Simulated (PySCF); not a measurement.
Structure with atom numbers: `[CH3:1][C:2]([CH3:3])([CH3:4])[NH2:5]` (H(Xn): hydrogen on atom n).

[PySCF 2.14: GFN2-xTB structure; PBE0/pcSseg-1 with gauge-including orbitals; a single conformation; fast rotation and ring inversion assumed for equivalent nuclei; non-relativistic; no solvent]

**Question.** Predict the 2D correlation tables (HSQC, COSY, HMBC).

**Answer.** 

HSQC (one-bond C–H):
```tsv
δH	δC
1.14 (H(C1)/H(C3)/H(C4))	34.4 (C1/C3/C4)
```

HMBC (two and three bonds, from the bond graph):
```tsv
δH	δC
1.14 (H(C1)/H(C3)/H(C4))	49.0 (C2), 34.4 (C1/C3/C4)
```

No COSY cross peaks are expected.

Shifts are taken against calculated references (same method and geometry level): TMS for ¹H (σref 31.72), ¹³C (σref 186.93).

Exchangeable OH/NH protons stand at their gas-phase positions; hydrogen bonding in a real sample shifts them, mostly to higher δ. Shifts are as computed. Against solution values, carbons near 30 ppm lie about +3 ppm off and those near 130 ppm about +5 ppm. Of 1211 compounds with measured shifts, 218 miss one by over three times the rms of a fit or turn the order of signals round; such compounds aren't used in these exercises.

Run time: the PBE0/pcSseg-1 NMR shielding run behind this (16 atoms in its input) needed 24 s (wall time) on one thread (processor not recorded).
